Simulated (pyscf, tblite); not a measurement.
# Routes from F–Ge•(F)–F + NH₃

Candidate steps break at most two bonds and form at most two. Each was searched with GFN2-xTB (tblite) first. Optimised with ωB97X-D3(BJ)/def2-SVP in PySCF. Energies: ωB97M-D3(BJ)/def2-TZVP, eV, from the separated reactants, doublet surface; ΔG‡ with ideal gas, 1 atm, RRHO with modes under 100 cm⁻¹ raised to 100, one conformer, R ln 2 for chiral ones without a mode under 150 cm⁻¹.

| products | type | ΔE‡ | ΔE | ΔG‡ 298 K | ΔG‡ 900 K | ν‡ (cm⁻¹) |
|---|---|---|---|---|---|---|
| F–GeH(F)–F + NH₂• | hydrogen abstraction | 1.12 | +1.08 | 1.34 | 2.08 | 552i |
| H₂N–Ge(F)(F)–F + H• | substitution at N | 1.34 | +0.82 | 1.59 | 2.39 | 1528i |

Row 1: On the reactant side the descent ends in an adduct with a Ge–N contact (not fully relaxed), 0.78 eV under the separated species and 1.75 eV under the saddle at ωB97X-D3(BJ)/def2-TZVP. On the product side the descent ends in a bound adduct, 0.37 eV under the separated species and 0.40 eV under the saddle at ωB97X-D3(BJ)/def2-TZVP. Row 2: On the reactant side the descent ends in an adduct with a Ge–N contact, 0.78 eV under the separated species and 2.04 eV under the saddle at ωB97X-D3(BJ)/def2-TZVP. 

Candidates for which no direct saddle was found, with how the search ended (this doesn't prove that none exists):
- •HN–Ge(F)(F)–F + H₂: saddle search did not converge

Plain bond fissions and candidates not yet searched are not listed, and one of them may be faster. Each barrier is that of the saddle found; lower ones may exist. Elements up to Kr have no core potential and no relativistic terms here.
